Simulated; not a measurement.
Stretching the C1–F2 bond in CF (multiplicity 2 held). Energies count from the point at 1.275 Å.


Restricted levels (R-, RO-) in cc, def2 and unpolarised 6-31G sets keep to the state of the molecule at rest. U- levels take the lowest unrestricted solution at each point, which mixes spins at long bonds. Active spaces are followed from rest. Curves can end on different states.

Correlated levels freeze the cores.

Codes used: unnamed code (Gaussian orbitals).

Energies in kcal/mol.

| R (Å) | RO-HF/cc-pVDZ | U-CCSD/cc-pVDZ | U-CCSD(T)/cc-pVDZ | FIC-MRCISD+Q on CASSCF(11,8)/cc-pVDZ |
|---|---|---|---|---|
| 1.020 | 66.9 | 75.2 | 76.3 | 76.1 |
| 1.148 | 10.9 | 14.6 | 15.2 | 15.1 |
| 1.275 | 0.0 | 0.0 | 0.0 | 0.0 |
| 1.403 | 8.3 | 5.5 | 4.8 | 4.7 |
| 1.531 | 24.1 | 19.2 | 17.9 | 17.4 |
| 1.722 | 51.6 | 44.3 | 42.0 | 39.7 |
| 1.913 | 78.5 | 67.9 | 66.3 | 61.8 |
| 2.232 | 117.2 | 97.8 | 97.3 | 90.5 |
| 2.551 | 148.2 | 109.2 | 111.7 | 105.9 |
| 2.934 | 177.2 | 112.8 | 116.0 | 112.8 |
| 3.444 | 204.4 | 113.5 | 116.8 | 114.7 |
| 4.081 | 224.8 | 113.9 | 117.2 | 115.2 |
| 5.102 | 240.3 | 114.0 | 117.4 | 115.3 |

Doubts at one or more of the structures used: a restricted determinant that unrestricted orbitals would lower (RO-HF/cc-pVDZ); a spin-contaminated determinant (U-CCSD/cc-pVDZ, U-CCSD(T)/cc-pVDZ); T1 above 0.05 (U-CCSD/cc-pVDZ, U-CCSD(T)/cc-pVDZ); the program's own flag: large difference (U-CCSD/cc-pVDZ, U-CCSD(T)/cc-pVDZ).

The program is a code for electronic structure.
